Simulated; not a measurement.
The O1–O2 bond of H2O2 (SMILES OO) is stretched (multiplicity 1, the rest rigid).
Geometry at rest (charge 0, multiplicity 1):
```csv
atom,x (Å),y (Å),z (Å)
O,-0.6156,-0.0579,0.3832
O,0.6156,-0.0543,-0.3836
H,-1.1925,0.4490,-0.2061
H,1.1921,0.4484,0.2096
```

Cores are frozen in the correlated methods.

Programs: an electronic-structure code. Values without a source in brackets are computed.

Energies above the point at 1.450 Å (the B3LYP-D3(BJ) bond length), FIC-MRCISD+Q on CASSCF(6,4)/cc-pVTZ (kcal/mol): 9.83 at 1.305 Å; 4.90 at 1.595 Å; 49.98 at 4.641 Å.

Q: Take the last value as the depth D of a Morse curve D(1 − e^(−a(R − R₀)))², fit a and R₀ to the two near points, and test it at 1.958 and 2.538 Å.

A: 
With D = 50.0, both near points (counted from the curve's value at 1.450 Å) are met by a = 2.56 Å⁻¹ and R₀ = 1.449 Å, so k = 2Da² = 654 kcal/(mol Å²). The curve then gives 26.5 and 44.0 kcal/mol; the level itself gives 29.0 and 45.7, so Morse is off by -2.5 and -1.7.

Doubts at one or more of the structures used: active orbitals that take no part (FIC-MRCISD+Q on CASSCF(6,4)/cc-pVTZ).
